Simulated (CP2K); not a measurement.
**C3H2OS (SMILES C#CSC=O), step by step**

Wanted: a geometry optimisation (singlet C3H2OS, PDG), then energy and forces (doublet C3H2OS+, PDG), then a structure relaxation (doublet C3H2OS+, PDG), then energy and gradient (singlet C3H2OS, PDG) of C3H2OS. 

The calculation is run with CP2K 2026.2.

5 further runs of the same task are left out: 3 that didn't finish, 2 set aside as unsound or not needed.

## (1) The system as given

C3H2OS: 7 atoms, total charge 0, spin state singlet. SMILES: `C#CSC=O`. The coordinates come from a GFN2-xTB relaxation. This is one conformer, not always the lowest. The run starts from this shape.

Bond lengths: C1–C2 1.199 Å, C2–S3 1.693 Å, S3–C4 1.765 Å, C4–O5 1.191 Å, C1–H6 1.049 Å, C4–H7 1.099 Å. Angles: C1–C2–S3 179.9°, C2–S3–C4 100.5°, S3–C4–O5 125.8°, C2–C1–H6 179.4°, S3–C4–H7 108.8°, O5–C4–H7 125.4°.

## (2) A structure relaxation at PDG (run 1)

File run.inp:

```
&GLOBAL
  PROJECT run
  RUN_TYPE GEO_OPT
  PRINT_LEVEL LOW
&END
! ionic moves
&MOTION
  &GEO_OPT
    OPTIMIZER BFGS
    MAX_ITER 100
    MAX_FORCE 4.5E-04
    RMS_FORCE 3.0E-04
  &END
  &PRINT
    &TRAJECTORY
      &EACH
        GEO_OPT 1
      &END
    &END
    &FORCES ON
      &EACH
        GEO_OPT 1
      &END
    &END
    &RESTART OFF
    &END
    &RESTART_HISTORY OFF
    &END
  &END
&END
&FORCE_EVAL
  METHOD QS
  &DFT
    &QS
      METHOD PDG
      EPS_DEFAULT 1.0E-10
      &SE
        &COULOMB
          CUTOFF [angstrom] 50
          RC_RANGE [angstrom] 0
        &END
        &EXCHANGE
          CUTOFF [angstrom] 50
          RC_RANGE [angstrom] 0
        &END
      &END
    &END
    &POISSON
      PERIODIC NONE
      POISSON_SOLVER ANALYTIC
    &END
    &SCF
      SCF_GUESS ATOMIC
      EPS_SCF 1.0E-06
      MAX_SCF 100
      &DIAGONALIZATION
        ALGORITHM STANDARD
      &END
      &MIXING
        METHOD DIRECT_P_MIXING
        ALPHA 0.4
      &END
    &END
    ! extra output
    &PRINT
      &MOMENTS
        PERIODIC F
        REFERENCE COM
        MAX_MOMENT 1
      &END
      &MULLIKEN OFF
      &END
      &HIRSHFELD OFF
      &END
    &END
  &END
  &SUBSYS
    &CELL
      ABC 15.2 11.9 12.6
      PERIODIC NONE
    &END
    &COORD
      UNIT bohr
      C     -3.4205555    -1.2094625     1.3821079
      C     -1.3307262    -0.3513190     1.5645798
      S      1.6188906     0.8588805     1.8283478
      C      2.5634324     0.8682725    -1.3705995
      O      1.3191422     0.1765760    -3.1139852
      H     -5.2458797    -1.9629341     1.2035855
      H      4.4957151     1.6199866    -1.4940364
    &END
    &TOPOLOGY
      &CENTER_COORDINATES
      &END
    &END
  &END
&END
```

Command:

```bash
$ OMP_NUM_THREADS=1 cp2k.psmp -i run.inp -o run.out
```

Log:

```text
CP2K| version string:                                       CP2K version 2026.2
[...]
 GLOBAL| Method name                                                        CP2K
[...]
 GLOBAL| Run type                                                        GEO_OPT
[...]
                             - Atoms:                                          7
[...]
                             - Spherical basis functions:                     22
[...]
 Number of electrons:                                                         26
[...]
     1 P_Mix/Diag. 0.40E+00    0.0     0.96003131       -25.3699434976 -2.54E+01
[...]
  *** SCF run converged in    17 steps ***
[...]
 ENERGY| Total FORCE_EVAL ( QS ) energy [hartree]            -31.473102515319447
[...]
 OPT| Step number                                                              0
[...]
 OPT| Total energy [hartree]                                      -31.4731025153
[...]
 OPT| Step number                                                              9
[...]
 OPT| Total energy [hartree]                                      -31.4780634242
[...]
 OPT| Step number                                                             10
[...]
 OPT| Total energy [hartree]                                      -31.4780647586
[...]
 ***                    GEOMETRY OPTIMIZATION COMPLETED                      ***
[...]
     9 DIIS/Diag.  0.25E-06    0.0     0.00000098       -31.4780647586 -2.74E-12
  *** SCF run converged in     9 steps ***
  Core-core repulsion energy [eV]:                           1559.77449889856871
  Core Hamiltonian energy [eV]:                             -1345.77396624974358
  Two-electron integral energy [eV]:                        -2141.12447171203166
  Electronic energy [eV]:                                   -2416.33620210575964
  Total energy [eV]:                                         -856.56170320719070
  Atomic reference energy [eV]:                               857.26346309228825
  Heat of formation [kcal/mol]:                                16.18296867897340
[...]
 SE_DIPOLE| Moment [Debye]         -0.73865941      -0.41849772      -1.09413468
 SE_DIPOLE| Derivative [a.u.]       0.00000000       0.00000000       0.00000000
 ENERGY| Total FORCE_EVAL ( QS ) energy [hartree]            -31.478064758577545
[...]
```

Run time: 1.6 s. Hardware: 1 thread of Intel Xeon Platinum 8488C (Sapphire Rapids), shared host; peak memory 0.19 GiB.

Step by step:

```csv
step,energy from the first frame kept (eV),largest force (eV/Å)
1,0.0000,1.3071
2,-0.0257,0.7636
3,-0.0324,0.2547
4,-0.0339,0.1358
5,-0.0347,0.0922
6,-0.0353,0.0654
7,-0.0367,0.0855
8,-0.0373,0.0669
9,-0.0375,0.0366
10,-0.0375,0.0225
11,-0.0375,0.0225
```

After the run. Bond lengths: C1–C2 1.195 Å, C2–S3 1.617 Å, S3–C4 1.776 Å, C4–O5 1.207 Å, C1–H6 1.069 Å, C4–H7 1.112 Å. Angles: C1–C2–S3 179.6°, C2–S3–C4 104.7°, S3–C4–O5 128.4°, C2–C1–H6 179.9°, S3–C4–H7 111.3°, O5–C4–H7 120.3°.

## (3) The doublet cation: energy and forces at PDG (run 2)

File qs.inp:

```
&GLOBAL
  PROJECT_NAME qs
  RUN_TYPE ENERGY_FORCE
  PRINT_LEVEL MEDIUM
&END GLOBAL

&FORCE_EVAL
  METHOD Quickstep
  &DFT
    CHARGE 1
    MULTIPLICITY 2
    UNRESTRICTED_KOHN_SHAM T
    &QS
      METHOD PDG
      EPS_DEFAULT 1.0E-10
      &SE
        &COULOMB
          CUTOFF [angstrom] 50
          RC_RANGE [angstrom] 0
        &END COULOMB
        &EXCHANGE
          CUTOFF [angstrom] 50
          RC_RANGE [angstrom] 0
        &END EXCHANGE
      &END SE
    &END QS
    &POISSON
      PERIODIC NONE
      POISSON_SOLVER ANALYTIC
    &END POISSON
    &SCF
      SCF_GUESS ATOMIC
      EPS_SCF 1.0E-06
      MAX_SCF 100
      &DIAGONALIZATION
        ALGORITHM STANDARD
      &END DIAGONALIZATION
      &MIXING
        METHOD DIRECT_P_MIXING
        ALPHA 0.4
      &END MIXING
    &END SCF
    # extra output
    &PRINT
      &MOMENTS
        PERIODIC F
        REFERENCE COM
        MAX_MOMENT 1
      &END MOMENTS
      &MO ON
        ENERGIES T
        OCCUPATION_NUMBERS T
        NDIGITS 6
        &EACH
          QS_SCF 0
        &END EACH
        ADD_LAST NUMERIC
      &END MO
      &HIRSHFELD OFF
      &END HIRSHFELD
    &END PRINT
  &END DFT
  # atoms, cell and kinds
  &SUBSYS
    &CELL
      ABC 15.2 11.9 12.7
      PERIODIC NONE
    &END CELL
    &COORD
      UNIT bohr
      C     11.2951425    10.2044984    13.9941552
      C     13.3832483    11.0549451    14.1285676
      S     16.2069451    12.2069410    14.3322064
      C     17.3244309    12.2924757    11.1689863
      O     16.2439346    11.6446303     9.2666897
      H      9.4276622     9.4443258    13.8774098
      H     19.2776631    13.0595949    11.0686475
    &END COORD
    &TOPOLOGY
      &CENTER_COORDINATES
      &END CENTER_COORDINATES
    &END TOPOLOGY
  &END SUBSYS
  # extra output
  &PRINT
    &FORCES ON
    &END FORCES
  &END PRINT
&END FORCE_EVAL
```

Command:

```bash
$ OMP_NUM_THREADS=1 cp2k.psmp -i qs.inp -o qs.out
```

Log:

```text
CP2K| version string:                                       CP2K version 2026.2
[...]
 GLOBAL| Method name                                                        CP2K
[...]
 GLOBAL| Run type                                                   ENERGY_FORCE
[...]
                             - Atoms:                                          7
[...]
                             - Spherical basis functions:                     22
[...]
 Number of electrons:                                                         13
[...]
     1 P_Mix/Diag. 0.40E+00    0.0     0.47118480       -24.9160797204 -2.49E+01
[...]
    25 DIIS/Diag.  0.31E-06    0.0     0.00000037       -31.1675777977 -2.06E-11
  *** SCF run converged in    25 steps ***
  Core-core repulsion energy [eV]:                           1559.77471429477259
  Core Hamiltonian energy [eV]:                             -1300.45225156958600
  Two-electron integral energy [eV]:                        -2214.87077211544874
  Electronic energy [eV]:                                   -2407.88763762731014
  Total energy [eV]:                                         -848.11292333253789
  Atomic reference energy [eV]:                               857.26346309228825
  Heat of formation [kcal/mol]:                               211.01647653621319
[...]
 SE_DIPOLE| Moment [Debye]         -0.23266380      -0.37605473      -2.50041741
 SE_DIPOLE| Derivative [a.u.]       0.00000000       0.00000000       0.00000000
 ENERGY| Total FORCE_EVAL ( QS ) energy [hartree]            -31.167577797709917
 FORCES| Atomic forces [hartree/bohr]
 FORCES|   Atom     x               y               z               |f|
 FORCES|      1 -1.64830247E-02 -6.65298810E-03 -6.08003186E-04   1.77854441E-02
 FORCES|      2  4.72516277E-02  1.93306029E-02  3.96890187E-03   5.12068424E-02
 FORCES|      3 -3.57165223E-02 -1.19171481E-02  2.05196876E-02   4.28806012E-02
 FORCES|      4 -1.39254117E-03 -5.89083007E-03 -4.65365716E-02   4.69286005E-02
 FORCES|      5  9.71221182E-03  6.58514111E-03  2.36627047E-02   2.64123974E-02
 FORCES|      6 -7.26174349E-03 -2.95254951E-03 -4.26952864E-04   7.85065322E-03
 FORCES|      7  3.88999215E-03  1.49777172E-03 -5.79766548E-04   4.20850191E-03
 FORCES| Sum     3.88578059E-16  8.32667268E-17  1.38777878E-17
 FORCES| Total atomic force                                       3.97641608E-16
[...]
```

It took 1.2 s on 1 thread of Intel Xeon Platinum 8488C (Sapphire Rapids), shared host; peak memory 0.19 GiB.

## (4) The doublet cation: a geometry optimisation at PDG (run 3)

File run.inp:

```
&FORCE_EVAL
    METHOD Quickstep
    &DFT
        CHARGE 1
        MULTIPLICITY 2
        LSD T
        ! Quickstep
        &QS
            METHOD PDG
            EPS_DEFAULT 1.0E-10
            &SE
                &COULOMB
                    CUTOFF [angstrom] 50
                    RC_RANGE [angstrom] 0
                &END COULOMB
                &EXCHANGE
                    CUTOFF [angstrom] 50
                    RC_RANGE [angstrom] 0
                &END EXCHANGE
            &END SE
        &END QS
        &POISSON
            PERIODIC NONE
            POISSON_SOLVER ANALYTIC
        &END POISSON
        &SCF
            SCF_GUESS ATOMIC
            EPS_SCF 1.0E-06
            MAX_SCF 100
            &DIAGONALIZATION
                ALGORITHM STANDARD
            &END DIAGONALIZATION
            &MIXING
                METHOD DIRECT_P_MIXING
                ALPHA 0.4
            &END MIXING
        &END SCF
        ! extra output
        &PRINT
            &MOMENTS
                PERIODIC F
                REFERENCE COM
                MAX_MOMENT 1
            &END MOMENTS
            &MULLIKEN OFF
            &END MULLIKEN
            &HIRSHFELD OFF
            &END HIRSHFELD
        &END PRINT
    &END DFT
    ! atoms, cell and kinds
    &SUBSYS
        &CELL
            ABC 15.2 11.9 12.7
            PERIODIC NONE
        &END CELL
        &COORD
            UNIT bohr
            C     11.2951425    10.2044984    13.9941552
            C     13.3832483    11.0549451    14.1285676
            S     16.2069451    12.2069410    14.3322064
            C     17.3244309    12.2924757    11.1689863
            O     16.2439346    11.6446303     9.2666897
            H      9.4276622     9.4443258    13.8774098
            H     19.2776631    13.0595949    11.0686475
        &END COORD
        &TOPOLOGY
            &CENTER_COORDINATES
            &END CENTER_COORDINATES
        &END TOPOLOGY
    &END SUBSYS
&END FORCE_EVAL
&MOTION
    &GEO_OPT
        OPTIMIZER BFGS
        MAX_ITER 100
        MAX_FORCE 4.5E-04
        RMS_FORCE 3.0E-04
    &END GEO_OPT
    &PRINT
        &TRAJECTORY
            &EACH
                GEO_OPT 1
            &END EACH
        &END TRAJECTORY
        &FORCES ON
            &EACH
                GEO_OPT 1
            &END EACH
        &END FORCES
        &RESTART OFF
        &END RESTART
        &RESTART_HISTORY OFF
        &END RESTART_HISTORY
    &END PRINT
&END MOTION
&GLOBAL
    PROJECT run
    RUN_TYPE GEO_OPT
    PRINT_LEVEL LOW
&END GLOBAL
```

Command:

```bash
$ OMP_NUM_THREADS=1 cp2k.psmp run.inp > run.out
```

Log:

```text
CP2K| version string:                                       CP2K version 2026.2
[...]
 GLOBAL| Method name                                                        CP2K
[...]
 GLOBAL| Run type                                                        GEO_OPT
[...]
                             - Atoms:                                          7
[...]
                             - Spherical basis functions:                     22
[...]
 Number of electrons:                                                         13
[...]
     1 P_Mix/Diag. 0.40E+00    0.0     0.47118480       -24.9160797204 -2.49E+01
[...]
  *** SCF run converged in    25 steps ***
[...]
 ENERGY| Total FORCE_EVAL ( QS ) energy [hartree]            -31.167577797709917
[...]
 OPT| Step number                                                              0
[...]
 OPT| Total energy [hartree]                                      -31.1675777977
[...]
 OPT| Step number                                                             14
[...]
 OPT| Total energy [hartree]                                      -31.1756148527
[...]
 OPT| Step number                                                             15
[...]
 OPT| Total energy [hartree]                                      -31.1756151075
[...]
 ***                    GEOMETRY OPTIMIZATION COMPLETED                      ***
[...]
    10 DIIS/Diag.  0.20E-06    0.0     0.00000099       -31.1756151075 -1.15E-11
  *** SCF run converged in    10 steps ***
  Core-core repulsion energy [eV]:                           1528.48777046419104
  Core Hamiltonian energy [eV]:                             -1300.41852522510840
  Two-electron integral energy [eV]:                        -2152.80174978571904
  Electronic energy [eV]:                                   -2376.81940011796769
  Total energy [eV]:                                         -848.33162965377687
  Atomic reference energy [eV]:                               857.26346309228825
  Heat of formation [kcal/mol]:                               205.97298855454821
[...]
 SE_DIPOLE| Moment [Debye]         -0.69752219      -0.42884554      -1.33413350
 SE_DIPOLE| Derivative [a.u.]       0.00000000       0.00000000       0.00000000
 ENERGY| Total FORCE_EVAL ( QS ) energy [hartree]            -31.175615107475700
[...]
```

Wall time 2.1 s (1 thread of Intel Xeon Platinum 8488C (Sapphire Rapids), shared host); peak memory 0.19 GiB.

Steps, from the record of the run:

```csv
step,energy from the first frame kept (eV),largest force (eV/Å)
1,0.0000,1.7602
2,-0.0801,0.7729
3,-0.1040,0.8373
4,-0.1207,0.6937
5,-0.1330,0.3294
6,-0.1367,0.1012
7,-0.1375,0.0431
8,-0.1377,0.0247
9,-0.1378,0.0120
10,-0.1378,0.0128
11,-0.1379,0.0209
12,-0.1379,0.0244
13,-0.1380,0.0166
14,-0.1380,0.0064
15,-0.1380,0.0036
16,-0.1380,0.0036
```

After the run. Bond lengths: C1–C2 1.214 Å, C2–S3 1.559 Å, S3–C4 2.046 Å, C4–O5 1.174 Å, C1–H6 1.079 Å, C4–H7 1.112 Å. Angles: C1–C2–S3 178.6°, C2–S3–C4 105.2°, S3–C4–O5 121.8°, C2–C1–H6 179.9°, S3–C4–H7 106.3°, O5–C4–H7 131.9°.

## (5) Energy and forces at PDG (run 4)

File mol.inp:

```
&GLOBAL
    PROJECT mol
    RUN_TYPE ENERGY_FORCE
    PRINT_LEVEL MEDIUM
&END GLOBAL

&FORCE_EVAL
    METHOD QUICKSTEP
    &DFT
        &QS
            METHOD PDG
            EPS_DEFAULT 1.0E-10
            &SE
                &COULOMB
                    CUTOFF [angstrom] 50
                    RC_RANGE [angstrom] 0
                &END COULOMB
                &EXCHANGE
                    CUTOFF [angstrom] 50
                    RC_RANGE [angstrom] 0
                &END EXCHANGE
            &END SE
        &END QS
        &POISSON
            PERIODIC NONE
            POISSON_SOLVER ANALYTIC
        &END POISSON
        &SCF
            SCF_GUESS ATOMIC
            EPS_SCF 1.0E-06
            MAX_SCF 100
            &DIAGONALIZATION
                ALGORITHM STANDARD
            &END DIAGONALIZATION
            &MIXING
                METHOD DIRECT_P_MIXING
                ALPHA 0.4
            &END MIXING
        &END SCF
        &PRINT
            &MOMENTS
                PERIODIC F
                REFERENCE COM
                MAX_MOMENT 1
            &END MOMENTS
            &MO ON
                ENERGIES T
                OCCUPATION_NUMBERS T
                NDIGITS 6
                &EACH
                    QS_SCF 0
                &END EACH
                ADD_LAST NUMERIC
            &END MO
            &HIRSHFELD OFF
            &END HIRSHFELD
        &END PRINT
    &END DFT
    &SUBSYS
        &CELL
            ABC 15.3 12 12.8
            PERIODIC NONE
        &END CELL
        &COORD
            UNIT bohr
            C     11.2390498    10.1766476    14.2515585
            C     13.3560098    11.0427658    14.4207041
            S     16.0670146    12.1594976    14.7075835
            C     17.4834494    12.3148406    11.1139178
            O     16.2996059    11.6430562     9.3612856
            H      9.3559792     9.4070831    14.1049063
            H     19.4227204    13.1068928    11.2788568
        &END COORD
        &TOPOLOGY
            &CENTER_COORDINATES
            &END CENTER_COORDINATES
        &END TOPOLOGY
    &END SUBSYS
    &PRINT
        &FORCES ON
        &END FORCES
    &END PRINT
&END FORCE_EVAL
```

Command:

```bash
$ OMP_NUM_THREADS=1 cp2k.psmp -i mol.inp > mol.out 2>&1
```

Log:

```text
CP2K| version string:                                       CP2K version 2026.2
[...]
 GLOBAL| Method name                                                        CP2K
[...]
 GLOBAL| Run type                                                   ENERGY_FORCE
[...]
                             - Atoms:                                          7
[...]
                             - Spherical basis functions:                     22
[...]
 Number of electrons:                                                         26
[...]
     1 P_Mix/Diag. 0.40E+00    0.0     0.92991264       -25.4005658917 -2.54E+01
[...]
    17 DIIS/Diag.  0.81E-07    0.0     0.00000021       -31.4626333750 -2.55E-12
  *** SCF run converged in    17 steps ***
  Core-core repulsion energy [eV]:                           1528.48783651294184
  Core Hamiltonian energy [eV]:                             -1344.75490337889937
  Two-electron integral energy [eV]:                        -2079.74945407629093
  Electronic energy [eV]:                                   -2384.62963041704506
  Total energy [eV]:                                         -856.14179390410300
  Atomic reference energy [eV]:                               857.26346309228825
  Heat of formation [kcal/mol]:                                25.86630801509566
[...]
 SE_DIPOLE| Moment [Debye]         -1.59937859      -0.58767785       0.43759534
 SE_DIPOLE| Derivative [a.u.]       0.00000000       0.00000000       0.00000000
 ENERGY| Total FORCE_EVAL ( QS ) energy [hartree]            -31.462633374958891
 FORCES| Atomic forces [hartree/bohr]
 FORCES|   Atom     x               y               z               |f|
 FORCES|      1  2.06722597E-02  8.39743208E-03  9.71980909E-04   2.23339189E-02
 FORCES|      2 -5.11369034E-02 -2.11665501E-02 -6.15643954E-03   5.56857925E-02
 FORCES|      3  3.89837310E-02  1.22912707E-02 -2.88161601E-02   5.00117757E-02
 FORCES|      4  1.08524741E-03  7.80402044E-03  6.47310393E-02   6.52088027E-02
 FORCES|      5 -1.40156986E-02 -8.85551242E-03 -2.86628332E-02   3.31122019E-02
 FORCES|      6  7.85709601E-03  3.21192923E-03  6.68084348E-04   8.51450432E-03
 FORCES|      7 -3.44573207E-03 -1.68258995E-03 -2.73567180E-03   4.71042234E-03
 FORCES| Sum     7.21644966E-16 -3.88578059E-16 -2.28983499E-16
 FORCES| Total atomic force                                       8.50998124E-16
[...]
```

It took 1.1 s on 1 thread of Intel Xeon Platinum 8488C (Sapphire Rapids), shared host; peak memory 0.19 GiB.

## (6) Outcome

| quantity | value |
| --- | --- |
| run 1, PDG: total energy at the end | -31.47806 Eh |
| run 1, PDG: dipole moment (of the density that the program reports) | 1.38 D |
| run 1, PDG: heat of formation | 16.2 kcal/mol |
| doublet cation, run 2: total energy | -31.16758 Eh |
| doublet cation, run 2: HOMO energy (Hartree–Fock orbitals) (highest over α and β) | -14.63 eV |
| doublet cation, run 2: heat of formation at this unrelaxed shape | 211.0 kcal/mol |
| doublet cation, run 2: largest force on an atom | 2.633 eV/Å |
| doublet cation, run 3: total energy at the end | -31.17562 Eh |
| doublet cation, run 3: heat of formation | 206.0 kcal/mol |
| run 4, PDG: total energy | -31.46263 Eh |
| run 4, PDG: dipole moment (of the density that the program reports) | 1.76 D |
| run 4, PDG: HOMO energy (Hartree–Fock orbitals) | -8.49 eV |
| run 4, PDG: heat of formation at this unrelaxed shape | 25.9 kcal/mol |
| run 4, PDG: largest force on an atom | 3.353 eV/Å |

**Reading.** The optimisation (run 1, PDG) took 10 steps and changed the energy by -0.135 eV. The largest force (run 4, PDG) is 3.35 eV/Å: the shape isn't a stationary point for this species at this level. The optimisation (doublet cation, run 3) took 15 steps and changed the energy by -0.219 eV.
